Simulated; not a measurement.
Input (CCSD(T)/aug-cc-pVDZ):

Input:
```yaml
crystal:
  periodic: [false, false, false]
  atoms:
    - {symbol: C, position_ang: [-0.03124793, -0.06375843, -1.25786558]}
    - {symbol: C, position_ang: [0.00426770, -0.02343511, -0.00300284]}
    - {symbol: H, position_ang: [0.07165628, -0.76285566, -2.05909856]}
    - {symbol: O, position_ang: [0.01127814, 0.16075211, 1.20303864]}
basis:
  gaussian:
    orbitals: aug-cc-pVDZ
total_charge: -1
magnetization: {spin_polarized: false}
correlation: {method: ccsd_t, electrons: outside_noble_gas}
output: {forces: true}
```

Output:

```
Functional definition: HF
integrals: 0.06 GiB planned
782 factors; integrals over basis functions are off by at most 7.8e-4 eV
mean field: 0.15 GiB planned
mean field evaluation 1: about -4110.6320 eV, gradient 2.8e1 eV
mean field evaluation 2: about -4110.6330 eV, gradient 2.8e1 eV
mean field evaluation 4: about -4112.7427 eV, gradient 3.3e0 eV
mean field evaluation 8: about -4112.7866 eV, gradient 3.2e-1 eV
mean field evaluation 16: about -4112.7413 eV, gradient 3.3e0 eV
mean field -4112.78772227 eV, -151.1421610459 hartree, gradient 1.3e-6 eV, S^2 0.000000; 0 other end points of the search recorded, 0 dependent functions left out
3 core orbitals not correlated
reference -4112.78772227 eV, -151.1421610459 hartree; 8, 8 occupied and 67, 67 virtual orbitals, 782 factors
densities: 0.29 GiB planned
second order -12.89885963 eV of doubles, -0.00000000 eV of singles
coupled cluster: 0.21 GiB planned
cycle   1  -12.49749823 eV  change    4.0e-1 eV  update   1.1e-1
cycle   2  -12.89931277 eV  change   -4.0e-1 eV  update   4.1e-2
cycle   3  -13.01098787 eV  change   -1.1e-1 eV  update   1.9e-2
cycle   4  -13.01066371 eV  change    3.2e-4 eV  update   5.7e-3
cycle   5  -13.00693487 eV  change    3.7e-3 eV  update   2.1e-3
cycle   6  -13.00772486 eV  change   -7.9e-4 eV  update   8.8e-4
cycle   7  -13.00777189 eV  change   -4.7e-5 eV  update   3.8e-4
cycle   8  -13.00758363 eV  change    1.9e-4 eV  update   2.0e-4
cycle   9  -13.00757803 eV  change    5.6e-6 eV  update   8.4e-5
cycle  10  -13.00764744 eV  change   -6.9e-5 eV  update   3.4e-5
cycle  11  -13.00759644 eV  change    5.1e-5 eV  update   1.5e-5
cycle  12  -13.00759757 eV  change   -1.1e-6 eV  update   5.8e-6
cycle  13  -13.00759990 eV  change   -2.3e-6 eV  update   2.5e-6
perturbative correction -0.63137842 eV, -0.0232027289 hartree
the calculation of the forces begins
Total energy: -4126.42670059 eV, -151.6433842542 hartree
Atom 0 at    -0.031248    -0.063758    -1.257866 Å, force    -0.136689     0.349585    -2.084563 eV/Å
Atom 1 at     0.004268    -0.023435    -0.003003 Å, force     0.074897    -0.231953     0.922498 eV/Å
Atom 2 at     0.071656    -0.762856    -2.059099 Å, force     0.058756    -0.399709    -0.460436 eV/Å
Atom 3 at     0.011278     0.160752     1.203039 Å, force     0.003037     0.282077     1.622501 eV/Å
Dipole moment:     0.044946    -0.216298     0.134309 e Å
```
